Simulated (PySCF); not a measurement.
**C2H4FNO (SMILES O=CNCF) at 5 levels**

Aim: a comparison of 5 runs (HF/STO-3G, HF/3-21G, B3LYP/6-31G*, BLYP/cc-pVDZ, PBE0/def2-SVP) of C2H4FNO. Input form: a Python script.

Program for the calculation: PySCF 2.14.0.

## 1. The structure to begin with

C2H4FNO has 9 atoms, charge 0, and is taken as a singlet. SMILES: `O=CNCF`. Geometry: relaxed at PBE0-D4/def2-TZVP. This is one conformer, not always the lowest.

Bond lengths: O1–C2 1.203 Å, C2–N3 1.365 Å, N3–C4 1.414 Å, C4–F5 1.384 Å, C2–H6 1.105 Å, N3–H7 1.006 Å, C4–H8 1.089 Å, C4–H9 1.091 Å. Some angles: O1–C2–N3 125.0°, C2–N3–C4 122.5°, N3–C4–F5 111.2°, O1–C2–H6 123.0°, N3–C2–H6 112.0°, C2–N3–H7 117.8°, C4–N3–H7 118.9°, N3–C4–H8 108.5°, N3–C4–H9 110.4°, F5–C4–H8 108.1°.

## 2. Energy and forces at HF/STO-3G (run 1)

File job.py:

```python
import pyscf.grad
from pyscf import gto

mol = gto.M(
    atom='''
O     -3.013735     0.414606     2.199830
C     -0.871920     1.171252     2.110068
N      0.898754     0.401378     0.398543
C      0.315017    -1.233424    -1.632534
F     -0.228468     0.113950    -3.806475
H     -0.100155     2.563036     3.463301
H      2.593082     1.264227     0.425377
H     -1.350020    -2.333812    -1.127411
H      1.924875    -2.448707    -2.063014
''',
    charge=0,
    spin=0,
    max_memory=1860,
    unit='bohr',
    basis='sto-3g',
    verbose=4,
)

mf = mol.RHF()
mf.conv_tol = 1e-10
mf.kernel()
if not mf.converged:
    mf = mf.newton().run(mf.mo_coeff, mf.mo_occ)

e_tot = mf.e_tot
print(f'total energy: {e_tot:.8f} hartree')
grad = mf.Gradients().kernel()
mf.analyze()
```

Command:

```sh
$ OMP_NUM_THREADS=1 python job.py
```

Log:

```text
PySCF version 2.14.0

[... 67 lines left out ...]
converged SCF energy = -302.718498619614
[... 15 lines left out ...]
One-electron Energy =                 -770.291768970805947
[... 5 lines left out ...]
MO #1   energy= -25.9197337645969  occ= 2
[... 3 lines left out ...]
MO #5   energy= -11.1638620843202  occ= 2
[... 3 lines left out ...]
MO #9   energy= -0.903177163181901 occ= 2
[... 3 lines left out ...]
MO #13  energy= -0.599912593492214 occ= 2
[... 3 lines left out ...]
MO #17  energy= -0.440866143996529 occ= 2
[... 3 lines left out ...]
MO #21  energy= 0.323832528377043  occ= 0
[... 3 lines left out ...]
MO #25  energy= 0.682326213358636  occ= 0
[... 3 lines left out ...]
MO #29  energy= 1.02472939613401   occ= 0
[... 2 lines left out ...]
pop of  0 O 1s            1.99991
pop of  0 O 2s            1.74675
pop of  0 O 2px           1.34624
pop of  0 O 2py           1.46931
pop of  0 O 2pz           1.65067
pop of  1 C 1s            1.99989
pop of  1 C 2s            1.01190
pop of  1 C 2px           0.90713
pop of  1 C 2py           0.94705
pop of  1 C 2pz           0.93966
pop of  2 N 1s            1.99987
pop of  2 N 2s            1.23735
pop of  2 N 2px           1.17532
pop of  2 N 2py           1.48573
pop of  2 N 2pz           1.33472
pop of  3 C 1s            1.99983
pop of  3 C 2s            1.02899
pop of  3 C 2px           1.05794
pop of  3 C 2py           0.93786
pop of  3 C 2pz           0.83863
pop of  4 F 1s            1.99996
pop of  4 F 2s            1.89407
pop of  4 F 2px           1.94794
pop of  4 F 2py           1.78837
pop of  4 F 2pz           1.49942
pop of  5 H 1s            0.98390
pop of  6 H 1s            0.85778
pop of  7 H 1s            0.94825
pop of  8 H 1s            0.96556
 ** Mulliken atomic charges  **
charge of    0O =     -0.21286
charge of    1C =      0.19437
charge of    2N =     -0.23299
charge of    3C =      0.13674
charge of    4F =     -0.12977
charge of    5H =      0.01610
charge of    6H =      0.14222
charge of    7H =      0.05175
charge of    8H =      0.03444
Dipole moment(X, Y, Z, Debye):  2.66885,  0.06824,  0.35035
```

It took 3.9 s on 1 thread of Intel Xeon at 2.50GHz (Skylake/Cascade Lake), shared host; peak memory 0.12 GiB.

## 3. Energy and forces at HF/3-21G (run 2)

File run.py:

```python
# O=CNCF
from pyscf import gto, scf

molecule = gto.M(
    atom='''
O     -1.594800     0.219400     1.164100
C     -0.461400     0.619800     1.116600
N      0.475600     0.212400     0.210900
C      0.166700    -0.652700    -0.863900
F     -0.120900     0.060300    -2.014300
H     -0.053000     1.356300     1.832700
H      1.372200     0.669000     0.225100
H     -0.714400    -1.235000    -0.596600
H      1.018600    -1.295800    -1.091700
''',
    verbose=4,
    max_memory=1860,
    basis='3-21g',
    charge=0,
)

mf = scf.RHF(molecule)
mf.conv_tol = 1e-10
mf.kernel()
if not mf.converged:
    mf = mf.newton().run(mf.mo_coeff, mf.mo_occ)

etot = mf.e_tot
print('Final energy', etot)
grad = mf.nuc_grad_method().kernel()
dip = mf.dip_moment()
pop, q = mf.mulliken_pop()
```

Command:

```sh
$ OMP_NUM_THREADS=1 python run.py
```

Log:

```text
PySCF version 2.14.0

[... 67 lines left out ...]
converged SCF energy = -305.120813099996
Final energy -305.12081309999644
[... 11 lines left out ...]
Dipole moment(X, Y, Z, Debye):  3.97750, -0.08849,  1.03255
[... 24 lines left out ...]
pop of  2 N 2pz           0.63546
pop of  2 N 3px           0.74117
pop of  2 N 3py           0.86239
pop of  2 N 3pz           0.78425
pop of  3 C 1s            1.98677
pop of  3 C 2s            0.38859
pop of  3 C 3s            0.85408
pop of  3 C 2px           0.60808
pop of  3 C 2py           0.50066
pop of  3 C 2pz           0.42069
pop of  3 C 3px           0.51102
pop of  3 C 3py           0.29870
pop of  3 C 3pz           0.15438
pop of  4 F 1s            1.98515
pop of  4 F 2s            0.44378
pop of  4 F 3s            1.55559
pop of  4 F 2px           0.89619
pop of  4 F 2py           0.83106
pop of  4 F 2pz           0.73183
pop of  4 F 3px           1.03512
pop of  4 F 3py           0.99951
pop of  4 F 3pz           0.93283
pop of  5 H 1s            0.48054
pop of  5 H 2s            0.31630
pop of  6 H 1s            0.43662
pop of  6 H 2s            0.19661
pop of  7 H 1s            0.48568
pop of  7 H 2s            0.26818
pop of  8 H 1s            0.49254
pop of  8 H 2s            0.29887
 ** Mulliken atomic charges  **
charge of    0O =     -0.58906
charge of    1C =      0.63750
charge of    2N =     -0.93905
charge of    3C =      0.27702
charge of    4F =     -0.41107
charge of    5H =      0.20316
charge of    6H =      0.36677
charge of    7H =      0.24614
charge of    8H =      0.20859
```

It took 4.5 s on 1 thread of Intel Xeon at 2.50GHz (Skylake/Cascade Lake), shared host; peak memory 0.12 GiB.

Run 3 isn't shown in full; the table further down has it.

## 4. Energy and gradient at BLYP/cc-pVDZ (run 4)

File calc.py:

```python
import pyscf.grad
from pyscf import gto, dft

molecule = gto.Mole()
molecule.atom = '''
O     -3.013735     0.414606     2.199830
C     -0.871920     1.171252     2.110068
N      0.898754     0.401378     0.398543
C      0.315017    -1.233424    -1.632534
F     -0.228468     0.113950    -3.806475
H     -0.100155     2.563036     3.463301
H      2.593082     1.264227     0.425377
H     -1.350020    -2.333812    -1.127411
H      1.924875    -2.448707    -2.063014
'''
molecule.charge = 0
molecule.verbose = 4
molecule.unit = 'bohr'
molecule.spin = 0
molecule.max_memory = 1860
molecule.basis = 'cc-pvdz'
molecule.build()

calc0 = dft.RKS(molecule, xc='blyp')
calc0.grids.level = 5
calc0.conv_tol = 1e-10
calc0.kernel()
if not calc0.converged:
    calc0 = calc0.newton().run(calc0.mo_coeff, calc0.mo_occ)

energy = calc0.e_tot
print('E(%s) = %.9f' % ('BLYP', energy))
grad = calc0.Gradients().kernel()
calc0.analyze()
```

Command:

```sh
$ OMP_NUM_THREADS=1 python calc.py
```

Log:

```text
PySCF version 2.14.0

[... 105 lines left out ...]
DFT Exchange-Correlation Energy =      -38.306561794461523
[... 10 lines left out ...]
MO #9   energy= -0.645418576252578 occ= 2
[... 8 lines left out ...]
MO #18  energy= -0.282031785887733 occ= 2
[... 8 lines left out ...]
MO #27  energy= 0.197893254631827  occ= 0
[... 8 lines left out ...]
MO #36  energy= 0.557369649762692  occ= 0
[... 8 lines left out ...]
MO #45  energy= 0.93420537427506   occ= 0
[... 8 lines left out ...]
MO #54  energy= 1.27578796522189   occ= 0
[... 8 lines left out ...]
MO #63  energy= 1.6559247705792    occ= 0
[... 8 lines left out ...]
MO #72  energy= 2.13702601767784   occ= 0
[... 8 lines left out ...]
MO #81  energy= 2.73891632680373   occ= 0
[... 8 lines left out ...]
MO #90  energy= 3.93789634199711   occ= 0
[... 63 lines left out ...]
pop of  4 F 2pz           1.66087
pop of  4 F 3px           0.00156
pop of  4 F 3py           0.00127
pop of  4 F 3pz           0.00138
pop of  4 F 3dxy          0.00020
pop of  4 F 3dyz          0.00103
pop of  4 F 3dz^2         0.00086
pop of  4 F 3dxz          0.00051
pop of  4 F 3dx2-y2       0.00022
pop of  5 H 1s            0.92973
pop of  5 H 2s            0.01037
pop of  5 H 2px           0.00043
pop of  5 H 2py           0.00069
pop of  5 H 2pz           0.00101
pop of  6 H 1s            0.76669
pop of  6 H 2s            0.01170
pop of  6 H 2px           0.00118
pop of  6 H 2py           0.00104
pop of  6 H 2pz           0.00058
pop of  7 H 1s            0.86376
pop of  7 H 2s            0.01433
pop of  7 H 2px           0.00127
pop of  7 H 2py           0.00049
pop of  7 H 2pz           0.00046
pop of  8 H 1s            0.88880
pop of  8 H 2s            0.00958
pop of  8 H 2px           0.00077
pop of  8 H 2py           0.00056
pop of  8 H 2pz           0.00059
 ** Mulliken atomic charges  **
charge of    0O =     -0.40806
charge of    1C =      0.28708
charge of    2N =     -0.24097
charge of    3C =      0.16932
charge of    4F =     -0.30332
charge of    5H =      0.05776
charge of    6H =      0.21881
charge of    7H =      0.11968
charge of    8H =      0.09970
Dipole moment(X, Y, Z, Debye):  3.39450, -0.09757,  0.39282
```

Wall time 77 s (1 thread of Intel Xeon at 2.50GHz (Skylake/Cascade Lake), shared host); peak memory 0.88 GiB.

## 5. Energy and forces at PBE0/def2-SVP (run 5)

File input.xyz:

```xyz
9

O     -1.594800     0.219400     1.164100
C     -0.461400     0.619800     1.116600
N      0.475600     0.212400     0.210900
C      0.166700    -0.652700    -0.863900
F     -0.120900     0.060300    -2.014300
H     -0.053000     1.356300     1.832700
H      1.372200     0.669000     0.225100
H     -0.714400    -1.235000    -0.596600
H      1.018600    -1.295800    -1.091700
```

File input.py:

```python
# O=CNCF
import pyscf.grad
from pyscf import gto, dft

mol = gto.M(
    atom='input.xyz',
    verbose=4,
    max_memory=1860,
    basis='def2-svp',
)

myscf = dft.RKS(mol, xc='pbe0')
myscf.conv_tol = 1e-10
myscf.grids.level = 5
myscf.kernel()
if not myscf.converged:
    myscf = myscf.newton().run(myscf.mo_coeff, myscf.mo_occ)

etot = myscf.e_tot
print('E = %.10f Eh' % etot)
grad = myscf.Gradients().kernel()
myscf.analyze()
```

Command:

```sh
$ OMP_NUM_THREADS=1 python input.py
```

Log:

```text
PySCF version 2.14.0

[... 100 lines left out ...]
DFT Exchange-Correlation Energy =      -37.993443740301110
[... 10 lines left out ...]
MO #9   energy= -0.739795507032007 occ= 2
[... 8 lines left out ...]
MO #18  energy= -0.363132597565163 occ= 2
[... 8 lines left out ...]
MO #27  energy= 0.236689342492638  occ= 0
[... 8 lines left out ...]
MO #36  energy= 0.627706113447189  occ= 0
[... 8 lines left out ...]
MO #45  energy= 1.00797359310504   occ= 0
[... 8 lines left out ...]
MO #54  energy= 1.42359656822969   occ= 0
[... 8 lines left out ...]
MO #63  energy= 1.87614828851702   occ= 0
[... 8 lines left out ...]
MO #72  energy= 2.40312787321638   occ= 0
[... 8 lines left out ...]
MO #81  energy= 3.06008569496754   occ= 0
[... 8 lines left out ...]
MO #90  energy= 3.77575850582402   occ= 0
[... 63 lines left out ...]
pop of  4 F 2pz           1.67126
pop of  4 F 3px           0.00179
pop of  4 F 3py           0.00136
pop of  4 F 3pz           0.00120
pop of  4 F 3dxy          0.00026
pop of  4 F 3dyz          0.00140
pop of  4 F 3dz^2         0.00116
pop of  4 F 3dxz          0.00067
pop of  4 F 3dx2-y2       0.00030
pop of  5 H 1s            0.91841
pop of  5 H 2s            0.01050
pop of  5 H 2px           0.00045
pop of  5 H 2py           0.00076
pop of  5 H 2pz           0.00112
pop of  6 H 1s            0.75536
pop of  6 H 2s            0.01305
pop of  6 H 2px           0.00134
pop of  6 H 2py           0.00105
pop of  6 H 2pz           0.00055
pop of  7 H 1s            0.85559
pop of  7 H 2s            0.01407
pop of  7 H 2px           0.00135
pop of  7 H 2py           0.00055
pop of  7 H 2pz           0.00040
pop of  8 H 1s            0.88098
pop of  8 H 2s            0.01046
pop of  8 H 2px           0.00084
pop of  8 H 2py           0.00064
pop of  8 H 2pz           0.00055
 ** Mulliken atomic charges  **
charge of    0O =     -0.43834
charge of    1C =      0.31410
charge of    2N =     -0.26357
charge of    3C =      0.17593
charge of    4F =     -0.32010
charge of    5H =      0.06875
charge of    6H =      0.22866
charge of    7H =      0.12804
charge of    8H =      0.10652
Dipole moment(X, Y, Z, Debye):  3.69588, -0.10632,  0.57607
```

Wall time 73 s (1 thread of Intel Xeon at 2.50GHz (Skylake/Cascade Lake), shared host); peak memory 0.88 GiB.

## 6. Overview of the runs

| run | level | Cartesian functions | integration grid | energy (Eh) | dipole moment (D) | HOMO energy (eV) | LUMO energy (eV) | wall time |
| --- | --- | --- | --- | --- | --- | --- | --- | --- |
| 1 | HF/STO-3G | no | – | -302.718499 | 2.69 | -8.56 | 8.81 | 3.9 s |
| 2 | HF/3-21G | no | – | -305.120813 | 4.11 | -11.37 | 5.15 | 4.5 s |
| 3 | B3LYP/6-31G* (Cartesian functions) | yes | 5 | -308.430731 | 3.65 | -7.33 | 0.30 | 64 s |
| 4 | BLYP/cc-pVDZ | no | 5 | -308.376068 | 3.42 | -5.75 | -0.51 | 77 s |
| 5 | PBE0/def2-SVP | no | 5 | -307.881958 | 3.74 | -7.76 | 0.34 | 73 s |

## 7. Outcome

| quantity | value |
| --- | --- |
| run 5: total energy | -307.88196 Eh |
| run 5: dipole moment | 3.74 D |
| run 5: HOMO energy | -7.76 eV |
| run 5: LUMO energy | 0.34 eV |
| run 5: HOMO–LUMO gap | 8.10 eV |
| run 5: largest force on an atom | 0.763 eV/Å |

What this shows: The dipole moment (its size) runs from 2.69 D (HF/STO-3G) to 4.11 D (HF/3-21G). The HOMO–LUMO gap runs from 5.24 eV (BLYP/cc-pVDZ) to 17.37 eV (HF/STO-3G). The two ends differ in method and basis. Totals of different functionals can't be ranked against each other. In run 1 the basis is minimal, so the values are rough. All runs together took 3.7 min, the longest 77 s.
